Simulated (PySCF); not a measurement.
**quartet C2H5O: levels of theory compared**

We compute a comparison of 3 runs (U-r2SCAN/aug-cc-pVDZ, UB3LYP/aug-cc-pVDZ, UM06-L/aug-cc-pVDZ) of quartet C2H5O. 

The results are computed with PySCF 2.14.0.

## 1. The system as given

The species is C2H5O (8 atoms), meant as a quartet with charge 0. SMILES of the parent species: `CC[O]`. Geometry: relaxed at PBE0-D4/def2-TZVP. That shape belongs to the parent species and isn't relaxed for this state.

Bond lengths: C1–C2 1.515 Å, C2–O3 1.356 Å, C1–H4 1.093 Å, C1–H5 1.092 Å, C1–H6 1.092 Å, C2–H7 1.108 Å, C2–H8 1.108 Å. Some angles: C1–C2–O3 115.9°, C1–C2–H7 111.7°, C1–C2–H8 111.7°, O3–C2–H7 107.2°, O3–C2–H8 107.0°, C2–C1–H4 110.8°, C2–C1–H5 110.5°, C2–C1–H6 110.5°, H7–C2–H8 102.4°, H4–C1–H5 108.4°.

## 2. The energy at U-r2SCAN/aug-cc-pVDZ (run 1)

Input file job.py:

```python
from pyscf import gto, dft

system = gto.M(
    atom='''
C     -0.448800     0.594100    -0.264500
C      0.392800    -0.560600     0.239800
O      1.676500    -0.263400     0.560000
H     -1.464700     0.263300    -0.495200
H     -0.010900     1.018500    -1.170000
H     -0.505800     1.382200     0.488700
H      0.422200    -1.394700    -0.489000
H     -0.061300    -1.039300     1.130100
''',
    verbose=3,
    max_memory=1860,
    basis='aug-cc-pvdz',
    spin=3,
)

calc0 = dft.UKS(system)
calc0.xc = 'r2scan'
calc0.conv_tol = 1e-10
calc0.grids.level = 5
calc0.kernel()
if not calc0.converged:
    calc0 = calc0.newton().run(calc0.mo_coeff, calc0.mo_occ)

energy = calc0.e_tot
print('Final energy', energy)
```

Launch:

```sh
$ OMP_NUM_THREADS=1 python job.py
```

The program printed:

```text
WARN: HOMO -0.00564531425716153 >= LUMO -0.338079634495136

WARN: HOMO -0.0847976598838138 >= LUMO -0.337406920389395

WARN: HOMO -0.0699282371853065 >= LUMO -0.319094485426707

WARN: HOMO -0.0720870570895382 >= LUMO -0.328989912575727

WARN: HOMO -0.0724280301641524 >= LUMO -0.318830888074184

WARN: HOMO -0.0716061580852778 >= LUMO -0.317530007659361

WARN: HOMO -0.0718421156892699 >= LUMO -0.318645937954007

WARN: HOMO -0.0716649924107329 >= LUMO -0.318255686826365

WARN: HOMO -0.0716161474652868 >= LUMO -0.318288237377694

WARN: HOMO -0.0716244245490576 >= LUMO -0.318281308492862

WARN: HOMO -0.0716225640079013 >= LUMO -0.318276606549399

WARN: HOMO -0.0716231939827012 >= LUMO -0.318276437425507

WARN: HOMO -0.0716233072129895 >= LUMO -0.318276978393341

WARN: HOMO -0.0716230656181769 >= LUMO -0.318276012843115

WARN: HOMO -0.0716231159314433 >= LUMO -0.318276366491025

converged SCF energy = -154.062910611662  <S^2> = 3.7611465  2S+1 = 4.0055694
Final energy -154.06291061166246
```

Wall time 2.9 min (1 thread of Arm Neoverse N1, shared host); peak memory 0.67 GiB.

## 3. A single-point energy at UB3LYP/aug-cc-pVDZ (run 2)

Input file run.py:

```python
from pyscf import gto, dft

mol = gto.M(
    atom='''
C     -0.448800     0.594100    -0.264500
C      0.392800    -0.560600     0.239800
O      1.676500    -0.263400     0.560000
H     -1.464700     0.263300    -0.495200
H     -0.010900     1.018500    -1.170000
H     -0.505800     1.382200     0.488700
H      0.422200    -1.394700    -0.489000
H     -0.061300    -1.039300     1.130100
''',
    basis='aug-cc-pvdz',
    verbose=3,
    spin=3,
    max_memory=1860,
)

mf = dft.UKS(mol, xc='b3lyp')
mf.conv_tol = 1e-10
mf.grids.level = 5
mf.kernel()
if not mf.converged:
    mf = mf.newton().run(mf.mo_coeff, mf.mo_occ)

e_tot = mf.e_tot
print('Final energy', e_tot)
```

Launch:

```sh
$ OMP_NUM_THREADS=1 python run.py
```

The program printed:

```text
WARN: HOMO -0.0215092401655022 >= LUMO -0.340708153661703

WARN: HOMO -0.103581682131645 >= LUMO -0.318489128238937

WARN: HOMO -0.0854058795596959 >= LUMO -0.323001364063485

WARN: HOMO -0.0830053046034207 >= LUMO -0.294838806935184

WARN: HOMO -0.0822304163781071 >= LUMO -0.299290804966934

WARN: HOMO -0.082622601059668 >= LUMO -0.299862706086396

WARN: HOMO -0.0822504457979862 >= LUMO -0.299208315929639

WARN: HOMO -0.0822409438441496 >= LUMO -0.299646641917756

WARN: HOMO -0.0822180027887516 >= LUMO -0.299530812655898

WARN: HOMO -0.0822058790610445 >= LUMO -0.299509309747608

WARN: HOMO -0.082207979885307 >= LUMO -0.299499841563927

WARN: HOMO -0.0822064402778588 >= LUMO -0.299500023172379

WARN: HOMO -0.0822072019264106 >= LUMO -0.299501418041437

WARN: HOMO -0.0822068626559198 >= LUMO -0.299500755977526

converged SCF energy = -154.150533010517  <S^2> = 3.7594018  2S+1 = 4.0046981
Final energy -154.1505330105173
```

Wall time 68 s (1 thread of Arm Neoverse N1, shared host); peak memory 0.62 GiB.

## 4. The energy at UM06-L/aug-cc-pVDZ (run 3)

Input file job.py:

```python
from pyscf import gto, dft

mol = gto.Mole()
mol.atom = '''
C   -0.448800   0.594100  -0.264500
C    0.392800  -0.560600   0.239800
O    1.676500  -0.263400   0.560000
H   -1.464700   0.263300  -0.495200
H   -0.010900   1.018500  -1.170000
H   -0.505800   1.382200   0.488700
H    0.422200  -1.394700  -0.489000
H   -0.061300  -1.039300   1.130100
'''
mol.spin = 3
mol.max_memory = 1860
mol.charge = 0
mol.verbose = 4
mol.basis = 'aug-cc-pvdz'
mol.build()

myscf = dft.UKS(mol)
myscf.xc = 'm06-l'
myscf.conv_tol = 1e-10
myscf.grids.level = 5
myscf.kernel()
if not myscf.converged:
    myscf = myscf.newton().run(myscf.mo_coeff, myscf.mo_occ)

energy = myscf.e_tot
print('E = %.10f Eh' % energy)
```

Launch:

```sh
$ OMP_NUM_THREADS=1 python job.py
```

The program printed:

```text
PySCF version 2.14.0

[... 63 lines left out ...]
[... the frontier-level lines of each cycle are left out ...]
[... 23 lines left out ...]
[... 23 lines left out ...]
[... 23 lines left out ...]
[... 23 lines left out ...]
[... 1 line left out ...]
cycle= 18 E= -154.10924149646  delta_E= -6.32e-10  |g|= 6.88e-06  |ddm|= 0.000359


cycle= 19 E= -154.109241496511  delta_E= -5.08e-11  |g|= 4.48e-06  |ddm|= 0.000796


Extra cycle  E= -154.109241496262  delta_E= 2.49e-10  |g|= 8.14e-05  |ddm|= 0.000318
converged SCF energy = -154.109241496262  <S^2> = 3.7619212  2S+1 = 4.0059562
E = -154.1092414963 Eh
```

It took 3.7 min on 1 thread of Arm Neoverse N1, shared host; peak memory 0.68 GiB.

## 5. The series

```
run                 level  energy (Eh)  dipole moment (D)  HOMO energy (eV)   ⟨S²⟩  wall time
  1  U-r2SCAN/aug-cc-pVDZ  -154.062911               3.57             -1.95  3.761    2.9 min
  2    UB3LYP/aug-cc-pVDZ  -154.150533               2.89             -2.24  3.759       68 s
  3    UM06-L/aug-cc-pVDZ  -154.109241               5.69             -1.63  3.762    3.7 min
```

## 6. Outcome

```
                                 quantity          value
                      run 3: total energy  -154.10924 Eh
                     run 3: dipole moment         5.69 D
run 3: HOMO energy (highest over α and β)       -1.63 eV
                              run 3: ⟨S²⟩          3.762
```

What this shows: The dipole moment (its size) runs from 2.89 D (UB3LYP/aug-cc-pVDZ) to 5.69 D (UM06-L/aug-cc-pVDZ). Totals of different functionals can't be ranked against each other. All runs together took 7.8 min, the longest 3.7 min.
